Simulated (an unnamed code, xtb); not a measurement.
A geometry optimisation of C4H2− with r2SCAN-D4/def2-SVPD

The starting geometry of this gas-phase doublet has its atoms placed at random.

```xyz
6

C     1.1839   -0.2737   -1.8135
C    -1.5483   -0.6049    1.2039
C     0.1912   -0.0622   -0.2146
C    -1.3699    1.1606    0.4271
H     0.9303   -1.3747   -0.7547
H    -0.3349   -0.3214    2.0759
```

Q: Guess where an optimisation with r2SCAN-D4/def2-SVPD ends from this start.

A: It ends as `[CH]=C=C=[CH-]`. Contacts that close: C1–C3 (1.89 → 1.28 Å), C1–H5 (1.55 → 1.10 Å), C2–C4 (1.94 → 1.28 Å), C2–H6 (1.52 → 1.10 Å), C3–C4 (2.08 → 1.33 Å).

The energy falls by 14.21 eV over 16 steps:

```tsv
step	E − E(last) (eV)
1	14.209
3	5.370
4	3.020
6	1.550
8	0.911
9	0.674
11	0.252
13	0.013
14	0.002
16	0.000
```

Final geometry (Å):

```xyz
6

C     0.8411   -0.2936   -1.5348
C    -1.4060    0.2933    1.5705
C     0.1698   -0.2345   -0.4417
C    -0.6017   -0.0328    0.6240
H     1.6100   -1.0178   -1.8392
H    -1.5608   -0.1908    2.5454
```

From the same start GFN2-xTB reaches the same bonding as this run.

From so rough a start the end depends on the optimiser's path, so another program may land elsewhere. No frequencies were run, so the end isn't proven a minimum. Open shells are spin-unrestricted. Run with the unnamed code, 85 s on 2 threads of Arm Neoverse V2, on a shared host.
